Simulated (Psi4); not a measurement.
**U-wB97M-V/def2-TZVP run of AlNH2F (SMILES [NH2][Al][F])**

What is the vertical ionisation energy of AlNH2F at U-wB97M-V/def2-TZVP? 

The calculation is run with Psi4 1.11.

2 further runs of the same task are left out: 2 set aside as unsound or not needed.

### 1 Starting point

AlNH2F has 5 atoms, charge 0, and is taken as a doublet. SMILES: `[NH2][Al][F]`. The coordinates come from a PBE0-D4/def2-TZVP relaxation. This is one conformer, not always the lowest.

Bond lengths: N1–Al2 1.765 Å, Al2–F3 1.658 Å, N1–H4 1.007 Å, N1–H5 1.009 Å. Angles: N1–Al2–F3 117.4°, Al2–N1–H4 124.8°, Al2–N1–H5 124.2°, H4–N1–H5 111.0°.

### 2 The energy at U-wB97M-V/def2-TZVP

File alfh2n.inp:

```
memory 1600 MB

molecule m {
  0 2
  N
  Al 1 r2
  F 2 r3 1 a3
  H 1 r4 2 a4 3 d4
  H 1 r5 4 a5 2 d5

  r2 = 1.765499
  r3 = 1.6575
  a3 = 117.39164
  r4 = 1.006535
  a4 = 124.82572
  d4 = 179.98971
  r5 = 1.008844
  a5 = 110.99223
  d5 = 179.99451
  symmetry c1
  no_reorient
  no_com
}

set globals {
  basis                def2-TZVP
  reference            uks
  puream               true
  e_convergence        1e-09
  d_convergence        1e-08
  scf_type             pk
  dft_radial_points    99
  dft_spherical_points 590
  maxiter              200
}

energy("wb97m-v")
print_variables()
```

On the command line:

```console
psi4 alfh2n.inp alfh2n.out -n 1
```

alfh2n.out (excerpt; [...] marks lines left out):

```text
[...]
  Running in c1 symmetry.
[...]
  Nuclear repulsion =   91.986399984925455
[...]
  Multiplicity = 2
[...]
  Nalpha       = 16
  Nbeta        = 15
[...]
    Number of basis functions: 111
[...]
   @UKS iter   1:  -398.02120895082248   -6.34022e-01   7.84650e-03 ADIIS/DIIS
[...]
   @UKS iter  12:  -398.31218833640423   -1.67688e-11   7.71415e-09 DIIS
[...]
   @S^2 Observed:                7.508050030E-01
[...]
    Orbital Energies [Eh]
    ---------------------
    Alpha Occupied:
       1A    -56.312956     2A    -24.854296     3A    -14.478081
       4A     -4.296754     5A     -2.812139     6A     -2.811527
       7A     -2.807005     8A     -1.266849     9A     -0.954907
      10A     -0.589727    11A     -0.574946    12A     -0.523856
      13A     -0.509692    14A     -0.502154    15A     -0.371997
      16A     -0.287807
    Alpha Virtual:
      17A      0.042959    18A      0.080226    19A      0.089366
      20A      0.150678    21A      0.160173    22A      0.206784
      23A      0.243385    24A      0.252469    25A      0.255891
[...]
  @UKS Final Energy:  -398.31218833640423
   => Energetics <=
    Nuclear Repulsion Energy =             91.9863999849254554
    One-Electron Energy =                -735.9091053752750895
    Two-Electron Energy =                 272.8691494540327085
    DFT Exchange-Correlation Energy =     -27.3882130532926666
    Empirical Dispersion Energy =           0.0000000000000000
    VV10 Nonlocal Energy =                  0.1295806532053261
    Total Energy =                       -398.3121883364042333
[...]
 Multipole Moments:
 ------------------------------------------------------------------------------------
     Multipole            Electronic (a.u.)      Nuclear  (a.u.)        Total (a.u.)
 ------------------------------------------------------------------------------------
 L = 1.  Multiply by 2.5417464519 to convert [e a0] to [Debye]
 Dipole X            :          0.0000500           -0.0000832           -0.0000332
 Dipole Y            :         -0.7386535            1.3810750            0.6424215
 Dipole Z            :          4.4886184           -5.0943632           -0.6057448
 Magnitude           :                                                    0.8829678
[...]
```

Wall time 2.5 min (1 thread of Intel Xeon Platinum 8259CL at 2.50GHz (Skylake/Cascade Lake), shared host); peak memory 0.78 GiB.

### 3 The singlet cation, same level

File calc.dat:

```
memory 1600 MB

molecule mol {
  1 1
  N
  Al 1 r2
  F 2 r3 1 a3
  H 1 r4 2 a4 3 d4
  H 1 r5 4 a5 2 d5

  r2 = 1.765499
  r3 = 1.6575
  a3 = 117.39164
  r4 = 1.006535
  a4 = 124.82572
  d4 = 179.98971
  r5 = 1.008844
  a5 = 110.99223
  d5 = 179.99451
  symmetry c1
}

set globals {
  basis def2-TZVP
  puream true
  e_convergence 1e-09
  d_convergence 1e-08
  scf_type pk
  dft_radial_points 99
  dft_spherical_points 590
}

e, wfn = energy("wb97m-v", return_wfn=True)
```

On the command line:

```console
psi4 calc.dat calc.out -n 1
```

calc.out (excerpt; [...] marks lines left out):

```text
[...]
  Running in c1 symmetry.
[...]
  Nuclear repulsion =   91.986399984925484
[...]
  Multiplicity = 1
[...]
  Nalpha       = 15
  Nbeta        = 15
[...]
    Number of basis functions: 111
[...]
   @RKS iter   1:  -397.73137317069904   -3.44187e-01   7.44763e-03 DIIS/ADIIS
[...]
   @RKS iter  12:  -398.00541385019164   -1.43814e-11   5.46633e-09 DIIS
[...]
    Orbital Energies [Eh]
    ---------------------
    Doubly Occupied:
       1A    -56.650436     2A    -25.102626     3A    -14.716280
       4A     -4.627567     5A     -3.142584     6A     -3.142371
       7A     -3.135488     8A     -1.505387     9A     -1.178396
      10A     -0.811391    11A     -0.806159    12A     -0.752874
      13A     -0.744225    14A     -0.734708    15A     -0.597270
[...]
  @RKS Final Energy:  -398.00541385019164
   => Energetics <=
    Nuclear Repulsion Energy =             91.9863999849254839
    One-Electron Energy =                -727.6164107959000376
    Two-Electron Energy =                 264.7621415769233408
    DFT Exchange-Correlation Energy =     -27.2645446825585189
    Empirical Dispersion Energy =           0.0000000000000000
    VV10 Nonlocal Energy =                  0.1270000664180495
    Total Energy =                       -398.0054138501916441
[...]
 Multipole Moments:
 ------------------------------------------------------------------------------------
     Multipole            Electronic (a.u.)      Nuclear  (a.u.)        Total (a.u.)
 ------------------------------------------------------------------------------------
 L = 1.  Multiply by 2.5417464519 to convert [e a0] to [Debye]
 Dipole X            :          0.0000297           -0.0000832           -0.0000535
 Dipole Y            :          0.7733683            1.3810750            2.1544432
 Dipole Z            :          5.0232047           -5.0943632           -0.0711585
 Magnitude           :                                                    2.1556181
[...]
```

It took 2.2 min on 1 thread of Intel Xeon Platinum 8259CL at 2.50GHz (Skylake/Cascade Lake), shared host; peak memory 0.78 GiB.

### 4 Outcome

Level: U-wB97M-V/def2-TZVP.

```
                                          quantity          value
                      doublet AlNH2F: total energy  -398.31219 Eh
                     doublet AlNH2F: dipole moment         2.24 D
doublet AlNH2F: HOMO energy (highest over α and β)       -7.83 eV
 doublet AlNH2F: LUMO energy (lowest over α and β)       -1.07 eV
                              doublet AlNH2F: ⟨S²⟩          0.751
                      singlet cation: total energy  -398.00541 Eh
                       singlet cation: HOMO energy      -16.25 eV
                       singlet cation: LUMO energy       -8.82 eV
                     singlet cation: HOMO–LUMO gap        7.44 eV
vertical ionisation energy (to the singlet cation)       8.348 eV
```

**Reading.** Removing an electron at fixed nuclei costs 8.35 eV (193 kcal/mol). 
